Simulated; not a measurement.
**HOCN (cyanic acid): HF/STO-3G**

What is the vertical singlet–triplet gap of HOCN (cyanic acid) at HF/STO-3G? 

The calculation is run with an electronic-structure code.

70 further runs of the same task are left out: 1 that didn't finish, 69 set aside as unsound or not needed.

## (1) The molecule

HOCN: 4 atoms, total charge 0, spin state singlet. SMILES: `N#CO`. Geometry: relaxed at PBE0-D4/def2-TZVP.

Bond lengths: N1–C2 1.153 Å, C2–O3 1.290 Å, O3–H4 0.966 Å. Angles: N1–C2–O3 176.9°, C2–O3–H4 110.5°.

## (2) A single-point energy at HF/STO-3G

Contents of in.yaml:

```yaml
crystal:
  periodic: [false, false, false]
  atoms:
    - symbol: "N"
      position_ang: [-1.343020, -0.163260, 0.884430]
    - symbol: C
      position_ang: [-0.431900, 0.072570, 0.218870]
    - symbol: O
      position_ang: [0.558270, 0.398850, -0.541130]
    - symbol: H
      position_ang: [1.216640, -0.308160, -0.562170]
basis:
  gaussian:
    orbitals: STO-3G
hamiltonian:
  xc: hf
accuracy: high
output: {orbitals: {seedname: orbitals}}
```

Started as:

```bash
$ dft run in.yaml --threads 1 --pin off --max-ram 3480MiB --events-out events.jsonl --progress --plain --runs-dir runs
```

The program printed:

```text
Warning: RAYON_NUM_THREADS=1 ignored (pool sized by the plan → 1); use --threads N
Functional definition: HF
  name "HF"
  exchange = exact_x
  correlation = 0
274 factors; integrals over basis functions are off by at most 3.8e-8 eV
mean field evaluation 1: about -4499.3359 eV, gradient 3.8e1 eV
mean field evaluation 2: about -4499.3909 eV, gradient 3.8e1 eV
mean field evaluation 4: about -4503.6190 eV, gradient 2.6e0 eV
mean field evaluation 8: about -4503.6639 eV, gradient 3.3e-2 eV
mean field -4503.65889904 eV, -165.5064118502 hartree, gradient 2.3e-8 eV, S^2 0.000000; 0 other end points of the search recorded, 0 dependent functions left out
reference -4503.65889904 eV, -165.5064118502 hartree; 11, 11 occupied and 5, 5 virtual orbitals, 274 factors
Total energy: -4503.65889904 eV, -165.5064118502 hartree
```

Run time: 0.06 s. Hardware: 1 thread of Arm Neoverse V2, shared host.

## (3) The triplet

Contents of run.yaml:

```yaml
crystal:
  periodic: [false, false, false]
  atoms:
    - {symbol: "N", position_ang: [-1.343020, -0.163260, 0.884430]}
    - {symbol: C, position_ang: [-0.431900, 0.072570, 0.218870]}
    - {symbol: O, position_ang: [0.558270, 0.398850, -0.541130]}
    - {symbol: H, position_ang: [1.216640, -0.308160, -0.562170]}
basis:
  gaussian:
    orbitals: STO-3G
magnetization:
  spin_polarized: true
  initial_magnetization: 2
hamiltonian:
  xc: hf
accuracy: high
output:
  orbitals: {seedname: orbitals}
```

Started as:

```bash
$ dft run run.yaml --threads 1 --pin off --max-ram 3480MiB --events-out events.jsonl --progress --plain --runs-dir runs
```

The program printed (excerpt; [...] marks lines left out):

```text
Warning: RAYON_NUM_THREADS=1 ignored (pool sized by the plan → 1); use --threads N
[... 2 set-up lines as earlier in the session ...]
[...]
274 factors; integrals over basis functions are off by at most 3.8e-8 eV
[...]
mean field -4497.16435337 eV, -165.2677416990 hartree, gradient 3.7e-8 eV, S^2 2.010503; 6 other end points of the search recorded, 0 dependent functions left out
reference -4497.16435337 eV, -165.2677416990 hartree; 12, 10 occupied and 4, 6 virtual orbitals, 274 factors
Total energy: -4497.16435337 eV, -165.2677416990 hartree
```

Run time: 0.24 s. Hardware: 1 thread of Arm Neoverse V2, shared host.

## (4) Results

Level: HF/STO-3G.

| quantity | value |
| --- | --- |
| singlet: total energy | -165.50641 Eh |
| singlet: HOMO energy | -10.09 eV |
| singlet: LUMO energy | 9.77 eV |
| singlet: HOMO–LUMO gap | 19.86 eV |
| triplet: total energy | -165.26774 Eh |
| triplet: HOMO energy (highest over α and β) | -4.29 eV |
| triplet: LUMO energy (lowest over α and β) | 3.41 eV |
| triplet: ⟨S²⟩ | 2.011 |
| vertical energy of the triplet above the singlet | 6.495 eV |

In words: At this shape the triplet lies 6.49 eV (150 kcal/mol) above the singlet. In a minimal basis such a difference can be off by several eV, whatever the method.
